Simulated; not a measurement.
Input for the program: U-CCSD(T)/def2-TZVPPD on NaF, a point of a bond scan (R = 2.120 Å). Files ending in .json are basis or fitting sets from the Basis Set Exchange.

Input:
```yaml
crystal:
  periodic: [false, false, false]
  atoms:
    - {symbol: Na, position_ang: [-0.00000000, -0.00000000, -0.86715616]}
    - {symbol: F, position_ang: [0.00000000, 0.00000000, 1.25255890]}
basis:
  gaussian:
    orbitals: def2-TZVPPD.json
correlation: {method: ccsd_t, electrons: outside_noble_gas}
scf: {omitted_lower_state_checks: [cluster_reference]}
magnetization: {spin_polarized: true, initial_magnetization: 0}
```

Output:

```
WARN dft: RAYON_NUM_THREADS=1 ignored (pool sized by the plan → 1); use --threads N
Functional definition: HF
these checks for a lower state are left out or cut short: cluster_reference
integrals: 0.07 GiB planned
572 factors; integrals over basis functions are off by at most 6.1e-4 eV
mean field: 0.14 GiB planned
mean field evaluation 1: about -7109.5102 eV, gradient 2.8e1 eV
mean field evaluation 2: about -7109.5102 eV, gradient 2.8e1 eV
mean field evaluation 4: about -7112.1112 eV, gradient 8.2e-1 eV
mean field evaluation 8: about -7112.1143 eV, gradient 3.7e-4 eV
mean field evaluation 16: about -7109.0669 eV, gradient 1.6e0 eV
mean field -7112.11425900 eV, -261.3653782541 hartree, gradient 1.2e-6 eV, S^2 0.000000; 3 other end points of the search recorded, 0 dependent functions left out
6 core orbitals not correlated
reference -7112.11425900 eV, -261.3653782541 hartree; 4, 4 occupied and 65, 65 virtual orbitals, 572 factors
second order -7.69497415 eV of doubles, -0.00000000 eV of singles
coupled cluster: 0.23 GiB planned
cycle   1  -7.37331569 eV  change    3.2e-1 eV  update   8.2e-2
cycle   2  -7.54207970 eV  change   -1.7e-1 eV  update   3.3e-2
cycle   3  -7.58449844 eV  change   -4.2e-2 eV  update   1.4e-2
cycle   4  -7.58799670 eV  change   -3.5e-3 eV  update   5.4e-3
cycle   5  -7.58372890 eV  change    4.3e-3 eV  update   2.4e-3
cycle   6  -7.58272092 eV  change    1.0e-3 eV  update   9.5e-4
cycle   7  -7.58292757 eV  change   -2.1e-4 eV  update   4.7e-4
cycle   8  -7.58304153 eV  change   -1.1e-4 eV  update   2.0e-4
cycle   9  -7.58302880 eV  change    1.3e-5 eV  update   7.8e-5
cycle  10  -7.58303400 eV  change   -5.2e-6 eV  update   3.1e-5
cycle  11  -7.58304608 eV  change   -1.2e-5 eV  update   1.4e-5
cycle  12  -7.58303324 eV  change    1.3e-5 eV  update   7.2e-6
cycle  13  -7.58303311 eV  change    1.4e-7 eV  update   2.7e-6
perturbative correction -0.23468547 eV, -0.0086245319 hartree
Total energy: -7119.93197757 eV, -261.6526741126 hartree
Checks for a lower state left out: cluster_reference
```

The run converged.

Cost: around 1.7 core-seconds (rough).
